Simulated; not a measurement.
Input:

Input:
```yaml
crystal:
  periodic: [false, false, false]
  atoms:
    - {symbol: S, position_ang: [0.00108380, 0.01823548, 1.13620484]}
    - {symbol: C, position_ang: [0.00261406, 1.29542196, -0.04692498]}
    - {symbol: C, position_ang: [-0.00253788, -1.20240713, -0.07753578]}
    - {symbol: C, position_ang: [0.00033218, 0.73061502, -1.26663996]}
    - {symbol: C, position_ang: [-0.00262290, -0.67651780, -1.34119242]}
    - {symbol: H, position_ang: [0.00501141, 2.32821230, 0.25581372]}
    - {symbol: H, position_ang: [-0.00440903, -2.24242826, 0.20719009]}
    - {symbol: H, position_ang: [-0.00465585, -1.26022405, -2.24852233]}
basis:
  gaussian:
    orbitals: 6-31G*
magnetization: {spin_polarized: true, initial_magnetization: 1}
correlation: {method: ccsd_t, electrons: outside_noble_gas}
```

### Question
Which total energy does the run end on?

### Answer
-551.30711 Eh (CCSD(T)/6-31G*).

It need not be the lowest isomer of its formula.

The determinant is spin-contaminated: <S^2> is 1.15 against 0.75 for a pure state.
